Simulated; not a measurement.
Job for the program: R-PBE/def2-TZVPPD on CH3NO (SMILES NC=O). Files ending in .json are basis or fitting sets from the Basis Set Exchange.

Input:
```yaml
crystal:
  periodic: [false, false, false]
  atoms:
    - {symbol: N, position_ang: [0.97302799, 0.69628619, 3.30529353]}
    - {symbol: C, position_ang: [-0.10162329, -0.01667039, 3.72155516]}
    - {symbol: O, position_ang: [-0.89303854, -0.56937865, 2.99126184]}
    - {symbol: H, position_ang: [1.15304325, 0.79253010, 2.31898976]}
    - {symbol: H, position_ang: [1.59399156, 1.13314147, 3.96287162]}
    - {symbol: H, position_ang: [-0.18779639, -0.04553007, 4.82310382]}
basis:
  gaussian:
    orbitals: def2-TZVPPD.json
hamiltonian:
  xc: {name: PBE}
scf: {lower_state_search: off}
```

The head of its log:

```
WARN dft: RAYON_NUM_THREADS=1 ignored (pool sized by the plan → 1); use --threads N
Functional definition: PBE
these checks for a lower state are left out or cut short: stability, starts, cluster_reference, orbital_swaps, neighbouring_geometries, increment
integrals: 0.05 GiB planned
714 factors; their error is unknown
mean field: 0.51 GiB planned
mean field evaluation 1: about -4611.1427 eV, gradient 7.0e1 eV
mean field evaluation 2: about -4569.6890 eV, gradient 1.5e2 eV
```

Task: What total energy does the run end on?

Result: -169.7810 hartree.
